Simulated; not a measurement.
Born–Oppenheimer molecular dynamics of CH3Cl + H3N (9 atoms, charge 0, multiplicity 1). It goes on from the last frame of an earlier run, with new velocities.

Method: RKS PBE-D4/cc-pVDZ.

* ensemble: NVT, Langevin thermostat
* time step: 1 fs
* steps asked: 150
* set temperature: 500 K
* friction: 0.001 /fs
* masses: H 3.016 u
* seed: 914909

Frames 5 fs apart, positions in Å, forces in eV/Å.

Velocities at 50.0 fs (Å/ps):

```
N -0.52 1.17 -1.62
H -11.06 -13.02 -3.41
H 12.47 9.61 -4.01
H -0.16 -5.49 9.70
C -1.37 -1.48 1.68
Cl 0.42 0.10 -2.41
H 20.23 -7.19 8.23
H -14.32 0.04 -10.02
H 2.24 5.90 -9.66
```

```xyz
9
Properties=species:S:1:pos:R:3:forces:R:3 time_fs=50.0 energy_less_start_eV=0.273 T=239
N 0.102 -0.034 -1.661 -0.45 -0.74 0.91
H 0.234 -0.854 -1.021 -0.25 0.35 -0.01
H -0.119 -0.528 -2.518 -0.72 -0.33 -0.89
H 1.071 0.141 -1.863 1.45 0.71 -0.09
C -0.263 0.323 1.474 -0.97 1.47 -0.32
Cl 0.649 -1.203 1.538 0.26 -0.18 -0.19
H 0.035 1.026 0.635 0.48 -0.75 0.49
H -0.105 0.860 2.470 -0.61 -0.60 -0.91
H -1.335 0.101 1.145 0.82 0.08 1.02
9
Properties=species:S:1:pos:R:3:forces:R:3 time_fs=55.0 energy_less_start_eV=0.131 T=353
N 0.098 -0.038 -1.661 0.82 -1.01 -0.15
H 0.179 -0.895 -1.045 -0.15 0.62 -0.29
H -0.083 -0.497 -2.578 -0.40 0.15 0.07
H 1.118 0.144 -1.815 -0.24 0.23 0.28
C -0.279 0.327 1.476 0.20 0.15 -1.28
Cl 0.652 -1.203 1.526 0.02 -0.14 0.11
H 0.150 0.967 0.690 0.25 0.01 -0.17
H -0.195 0.848 2.412 -0.16 0.22 1.08
H -1.301 0.136 1.126 -0.34 -0.22 0.35
9
Properties=species:S:1:pos:R:3:forces:R:3 time_fs=60.0 energy_less_start_eV=0.193 T=295
N 0.106 -0.056 -1.662 1.24 0.33 -1.90
H 0.117 -0.895 -1.085 0.07 -0.61 0.44
H -0.075 -0.461 -2.638 0.08 0.54 1.16
H 1.156 0.164 -1.748 -1.35 -0.28 0.21
C -0.291 0.336 1.456 1.28 -0.05 0.21
Cl 0.657 -1.204 1.514 -0.25 -0.18 0.34
H 0.280 0.906 0.733 -0.11 0.67 -0.54
H -0.297 0.848 2.419 0.16 -0.02 0.62
H -1.294 0.162 1.133 -1.12 -0.40 -0.55
9
Properties=species:S:1:pos:R:3:forces:R:3 time_fs=65.0 energy_less_start_eV=0.259 T=217
N 0.129 -0.073 -1.688 -0.67 -0.11 0.74
H 0.068 -0.922 -1.094 0.07 0.17 -0.22
H -0.072 -0.393 -2.633 0.01 -0.14 -0.47
H 1.118 0.163 -1.669 0.65 0.05 -0.15
C -0.289 0.341 1.437 -0.10 0.45 0.62
Cl 0.660 -1.205 1.503 -0.36 -0.33 0.45
H 0.393 0.884 0.740 -1.16 0.46 0.17
H -0.384 0.836 2.462 0.57 -0.56 -0.78
H -1.360 0.162 1.121 0.99 0.01 -0.37
9
Properties=species:S:1:pos:R:3:forces:R:3 time_fs=70.0 energy_less_start_eV=0.319 T=185
N 0.142 -0.092 -1.701 -0.69 0.17 1.15
H 0.025 -0.938 -1.115 0.09 0.11 -0.37
H -0.061 -0.332 -2.663 0.13 -0.26 -0.59
H 1.121 0.164 -1.603 0.52 -0.05 -0.28
C -0.291 0.354 1.434 -0.41 -0.28 -0.11
Cl 0.662 -1.209 1.496 -0.46 -0.17 0.40
H 0.417 0.895 0.757 -1.25 0.49 0.30
H -0.436 0.784 2.455 0.67 -0.12 -0.20
H -1.368 0.167 1.085 1.39 0.11 -0.31
9
Properties=species:S:1:pos:R:3:forces:R:3 time_fs=75.0 energy_less_start_eV=0.262 T=232
N 0.145 -0.110 -1.697 0.50 1.37 -1.10
H -0.012 -0.952 -1.164 0.06 -0.87 0.18
H -0.040 -0.290 -2.726 0.51 0.04 1.31
H 1.158 0.159 -1.557 -1.02 -0.56 -0.45
C -0.302 0.360 1.428 1.16 -0.99 0.11
Cl 0.661 -1.213 1.491 -0.51 0.14 0.20
H 0.356 0.941 0.790 -0.22 0.83 -0.23
H -0.447 0.720 2.437 0.34 0.39 0.83
H -1.279 0.182 1.024 -0.83 -0.33 -0.86
9
Properties=species:S:1:pos:R:3:forces:R:3 time_fs=80.0 energy_less_start_eV=0.104 T=360
N 0.154 -0.113 -1.706 -0.96 -0.27 0.79
H -0.047 -1.016 -1.212 0.41 0.62 -0.53
H 0.009 -0.254 -2.707 0.13 -0.16 -0.22
H 1.134 0.113 -1.545 0.44 -0.20 -0.08
C -0.297 0.350 1.425 0.53 -0.44 0.25
Cl 0.657 -1.217 1.489 -0.31 0.34 -0.02
H 0.280 1.042 0.804 0.21 0.29 0.03
H -0.438 0.682 2.470 0.02 0.08 -0.12
H -1.239 0.172 0.908 -0.47 -0.25 -0.10
9
Properties=species:S:1:pos:R:3:forces:R:3 time_fs=85.0 energy_less_start_eV=0.241 T=257
N 0.152 -0.116 -1.705 -0.89 -0.21 1.09
H -0.048 -1.052 -1.289 0.28 0.43 -0.26
H 0.069 -0.231 -2.701 -0.14 -0.18 -1.04
H 1.138 0.050 -1.543 0.76 -0.04 0.19
C -0.279 0.331 1.426 -1.11 0.81 -0.80
Cl 0.651 -1.220 1.490 0.07 0.33 -0.18
H 0.215 1.165 0.821 0.14 -1.01 0.66
H -0.424 0.655 2.506 -0.23 -0.25 -1.02
H -1.239 0.144 0.789 1.12 0.13 1.37
9
Properties=species:S:1:pos:R:3:forces:R:3 time_fs=90.0 energy_less_start_eV=0.262 T=247
N 0.138 -0.116 -1.695 1.27 0.98 -1.45
H -0.030 -1.061 -1.389 -0.19 -1.12 0.46
H 0.114 -0.222 -2.754 -0.08 0.21 1.03
H 1.183 -0.020 -1.530 -1.01 -0.07 -0.06
C -0.275 0.329 1.412 -0.50 0.53 -0.50
Cl 0.645 -1.224 1.490 0.35 0.33 -0.31
H 0.164 1.221 0.886 0.70 -0.85 0.16
H -0.424 0.609 2.470 -0.56 -0.03 -0.13
H -1.169 0.122 0.770 0.02 0.02 0.80
9
Properties=species:S:1:pos:R:3:forces:R:3 time_fs=95.0 energy_less_start_eV=0.325 T=198
N 0.139 -0.104 -1.700 0.41 -1.50 -0.37
H -0.021 -1.129 -1.463 -0.12 0.91 0.02
H 0.146 -0.193 -2.744 -0.13 0.30 0.27
H 1.167 -0.092 -1.517 -0.17 0.27 0.06
C -0.276 0.336 1.392 0.71 -0.73 0.89
Cl 0.641 -1.226 1.491 0.48 0.34 -0.33
H 0.168 1.215 0.963 1.32 0.42 -0.76
H -0.464 0.559 2.425 -0.71 0.24 0.99
H -1.113 0.097 0.803 -1.79 -0.27 -0.79
9
Properties=species:S:1:pos:R:3:forces:R:3 time_fs=100.0 energy_less_start_eV=0.230 T=276
N 0.149 -0.113 -1.713 -0.79 -1.48 0.79
H -0.036 -1.142 -1.531 -0.28 0.81 0.08
H 0.169 -0.141 -2.722 -0.11 0.28 -1.25
H 1.138 -0.150 -1.505 1.18 0.39 0.35
C -0.267 0.334 1.386 -1.12 -0.58 0.49
Cl 0.638 -1.227 1.489 0.55 0.16 -0.24
H 0.261 1.218 0.986 0.34 -0.41 -0.29
H -0.553 0.520 2.437 -0.14 0.23 -0.02
H -1.171 0.053 0.794 0.37 0.60 0.08
9
Properties=species:S:1:pos:R:3:forces:R:3 time_fs=105.0 energy_less_start_eV=0.250 T=261
N 0.150 -0.146 -1.720 1.25 1.05 -0.98
H -0.077 -1.116 -1.597 -0.56 -1.36 0.25
H 0.183 -0.070 -2.776 -0.03 0.06 0.86
H 1.175 -0.185 -1.472 -0.66 0.24 -0.17
C -0.276 0.323 1.389 -1.10 0.24 0.37
Cl 0.635 -1.226 1.483 0.44 -0.08 -0.10
H 0.371 1.189 0.985 -0.95 -1.22 0.36
H -0.646 0.496 2.450 0.49 0.25 -0.78
H -1.208 0.050 0.786 1.12 0.82 0.18
```

Of the whole run (150 fs, mean temperature of the second half 264 K): The mean temperature of the second half is 47 % below the set value. A run of 0.15 ps of so small a system gives no equilibrium averages.

Time of the run: 96 s on 1 thread of Intel(R) Xeon(R) 6975P-C (Granite Rapids), with other jobs on the host, peak memory 0.12 GiB.
